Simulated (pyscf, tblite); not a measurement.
**Routes from PH₂• (SMILES [PH2]) + H₃Si–SiH₃ (SMILES [SiH3][SiH3])**

Candidate steps break at most two bonds and form at most two. Each was searched with GFN2-xTB (tblite) first. PySCF, gas phase, ωB97X-D3(BJ)/def2-SVP geometries. Energies: ωB97M-D3(BJ)/def2-TZVP, kcal/mol, from the separated reactants, doublet surface; ΔG‡ with ideal gas, 1 atm, RRHO with modes under 100 cm⁻¹ raised to 100, one conformer, R ln 2 for chiral ones without a mode under 150 cm⁻¹.

| products | type | ΔE‡ | ΔE | ΔG‡ 298 K | ΔG‡ 900 K | ν‡ (cm⁻¹) |
|---|---|---|---|---|---|---|
| PH₃ + •H₂Si–SiH₃ | hydrogen abstraction | 10.2 | +5.6 | 17.0 | 32.5 | 1345i |
| H₃Si–PH₂ + SiH₃• | substitution at Si | 12.8 | +4.2 | 22.4 | 40.2 | 585i |

Candidates for which no direct saddle was found, with how the search ended (this doesn't prove that none exists):
- H₃Si–SiH₂–PH• + H₂: search ended on a saddle between other species

Plain bond fissions and candidates not yet searched are not listed, and one of them may be faster. Each barrier is that of the saddle found; lower ones may exist.
